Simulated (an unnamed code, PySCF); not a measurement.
Molecule: methanedithione, CS2 (charge 0, singlet). 
Structure (B3LYP-D3(BJ)/def2-TZVP (unnamed code) minimum search):
```xyz
3

S      0.0000     0.0000    -1.5527
C      0.0000     0.0000     0.0000
S      0.0000     0.0000     1.5527
```
Charge 0, spin multiplicity 1.

Total electronic energies in hartree. Valence correlation only, unless marked. Spin-orbit coupling is left out. Non-relativistic. CBS(X,Y): correlation extrapolated as X^-3; Hartree-Fock from the larger set. The program attaches cautions to a run behind SCS-MP2/STO-3G: large difference.

```json
[
 {"level": "RI-HF/cc-pV(Q+d)Z", "program": "unnamed code", "energy (Eh)": "-832.98050"},
 {"level": "BP86-D3(BJ)/def2-TZVPD", "program": "PySCF + dftd3", "energy (Eh)": "-834.62860"},
 {"level": "HSE06/def2-TZVPD", "program": "unnamed code", "energy (Eh)": "-834.19065"},
 {"level": "CAM-B3LYP-D3(BJ)/def2-TZVPD", "program": "unnamed code + dftd3", "energy (Eh)": "-834.52744"},
 {"level": "MP2/aug-cc-pV(T+d)Z", "program": "unnamed code", "energy (Eh)": "-833.47536"},
 {"level": "RI-MP2/cc-pV(Q+d)Z", "program": "unnamed code", "energy (Eh)": "-833.51246"},
 {"level": "SCS-MP2/STO-3G", "program": "unnamed code", "energy (Eh)": "-823.88649"},
 {"level": "CCSD/cc-pV(Q+d)Z", "program": "unnamed code", "energy (Eh)": "-833.51923"},
 {"level": "CCSD(T)/CBS(cc-pV(T+d)Z,cc-pV(Q+d)Z)", "program": "unnamed code", "energy (Eh)": "-833.5833"}
]
```

Totals of different functionals don't rank their quality; only differences between species are comparable.
